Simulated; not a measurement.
Input for the program: R-r2SCAN/def2-TZVPPD on C2H2 (SMILES C#C). Files ending in .json are basis or fitting sets from the Basis Set Exchange.

Input:
```yaml
crystal:
  periodic: [false, false, false]
  atoms:
    - {symbol: C, position_ang: [0.19554055, -0.12286014, 3.74376269]}
    - {symbol: C, position_ang: [-0.90862661, 0.29488111, 3.54743630]}
    - {symbol: H, position_ang: [1.17635576, -0.49412491, 3.91495029]}
    - {symbol: H, position_ang: [-1.88851389, 0.66535037, 3.36944413]}
basis:
  gaussian:
    orbitals: def2-TZVPPD.json
hamiltonian:
  xc: {name: r2SCAN}
scf: {lower_state_search: off}
```

The log:

```
Functional definition: r2SCAN
[...]
these checks for a lower state are left out or cut short: stability, starts, cluster_reference, orbital_swaps, neighbouring_geometries, increment
integrals: 0.02 GiB planned
466 factors; their error is unknown
mean field: 0.23 GiB planned
mean field evaluation 1: about -2098.6080 eV, gradient 4.6e1 eV
mean field evaluation 2: about -2097.2418 eV, gradient 5.0e1 eV
mean field evaluation 4: about -2103.6487 eV, gradient 3.0e-1 eV
mean field evaluation 8: about -2103.6372 eV, gradient 9.5e-2 eV
mean field -2103.63721157 eV, -77.3072416286 hartree, gradient 1.7e-6 eV, S^2 0.000000; 0 other end points of the search recorded, 0 dependent functions left out
reference -2103.63721927 eV, -77.3072419115 hartree; 7, 7 occupied and 101, 101 virtual orbitals, 466 factors
Total energy: -2103.63721927 eV, -77.3072419115 hartree
Checks for a lower state left out: stability, starts, cluster_reference, orbital_swaps, neighbouring_geometries, increment
```

The run converged.

Cost: around 0.5 core-seconds (rough).
